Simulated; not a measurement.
Input:

Input:
```yaml
crystal:
  periodic: [false, false, false]
  atoms:
    - {symbol: H, position_ang: [0.02052304, 0.05589807, 2.11750821]}
    - {symbol: N, position_ang: [0.01077974, 0.06690251, 1.11378704]}
    - {symbol: C, position_ang: [0.00317751, 1.25279840, 0.37969427]}
    - {symbol: C, position_ang: [0.00382693, -1.08826299, 0.34906554]}
    - {symbol: C, position_ang: [-0.00941279, 0.75716324, -0.93856272]}
    - {symbol: C, position_ang: [-0.00908496, -0.67184965, -0.96432736]}
    - {symbol: H, position_ang: [0.00842667, -2.07957621, 0.78181971]}
    - {symbol: H, position_ang: [-0.01825489, 1.38383848, -1.82374512]}
    - {symbol: H, position_ang: [-0.01719313, -1.32757185, -1.82731044]}
basis:
  gaussian:
    orbitals: def2-TZVPD
hamiltonian:
  xc: {name: LC-wPBE}
total_charge: -1
output: {forces: true}
```

Q: What final total energy does it print?

A: -209.45186 Eh (LC-wPBE/def2-TZVPD). The basis has 221 functions.

It need not be the lowest isomer of its formula. Whether it binds its extra electron was not tested at this geometry.
